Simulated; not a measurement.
**Cost against result**

Saddle point of C$_{2}$H$_{5}$FO, singlet (C₂H₄O (CC=O) + HF → C₂H₄O (C=CO) + HF; bonds formed: H1–F7, O5–H6; bonds broken: H1–C2, H6–F7), PBE0-D4/def2-TZVP structure:

```tsv
atom	x (Å)	y (Å)	z (Å)
H1	-0.7901	0.5778	0.5257
C2	0.5395	0.5179	0.4845
C3	0.5646	-0.7125	-0.1835
H4	1.2624	-1.5127	0.0752
O5	-0.3065	-1.0289	-1.0587
H6	-1.1181	-0.3447	-0.8874
F7	-1.8575	0.4797	-0.1167
H8	0.4932	1.3945	-0.1641
H9	1.2126	0.6290	1.3251
```

Barriers are electronic and count from the start structure reached by relaxing down the imaginary mode.

Program: an electronic-structure code. Basis: as named in each row. Cores are frozen in the correlated methods. B3LYP uses VWN-RPA correlation. Extrapolation: Hartree–Fock as exp(−7.88 √X), correlation as X^−2.97.

Times are rough, for one single point on 4 threads of a shared host (Oxide Virtual Turin-like).

The estimate by CCSD(T) at an estimated basis limit (MP2 extrapolated from triple and quadruple zeta, plus CCSD(T) − MP2 in triple zeta) is 1.778 eV.

```tsv
method	basis	time (s)	barrier (eV)	method less estimate
HF	STO-3G	under 1	3.067	1.289
PBE-D4	STO-3G	under 1	0.274	-1.504
SPW92	def2-SVP	under 1	0.651	-1.127
B3LYP-D4	6-31G	under 1	1.372	-0.406
PBE-D4	def2-SVP	under 1	1.088	-0.690
PBE0-D4	def2-SVP	under 1	1.382	-0.396
SPW92	def2-TZVPP	under 1	0.827	-0.951
BLYP-D4	def2-TZVPP	1	1.420	-0.359
PBE0-D4	def2-TZVPP	1	1.497	-0.281
PBE-D4	def2-TZVPP	2	1.255	-0.524
BHLYP-D4	def2-TZVPP	2	1.857	0.078
r2SCAN-D4	def2-TZVPP	2	1.360	-0.418
B3LYP-D4	def2-TZVPP	2	1.588	-0.190
wB97M-V	def2-SVP	2	1.492	-0.286
CAM-B3LYP-D4	def2-TZVPP	2	1.602	-0.176
r2SCAN0-D4	def2-TZVPP	3	1.549	-0.229
CCSD(T)	def2-SVP	3	1.887	0.109
RPA on PBE	def2-TZVPP	3	1.731	-0.047
PBE-QIDH	def2-TZVPP	3	1.676	-0.102
wB97X-V	def2-TZVPP	4	1.670	-0.109
B97M-V	def2-TZVPP	4	1.607	-0.171
B2PLYP	def2-TZVPP	4	1.672	-0.106
wB97M-V	def2-TZVPP	6	1.633	-0.145
MP2	def2-QZVPP	11	1.731	-0.047
CCSD(T)	def2-TZVPP	40	1.788	0.010
```

All methods are single points on the PBE0-D4 structures.

No T1 diagnostic of these runs exceeds 0.019.
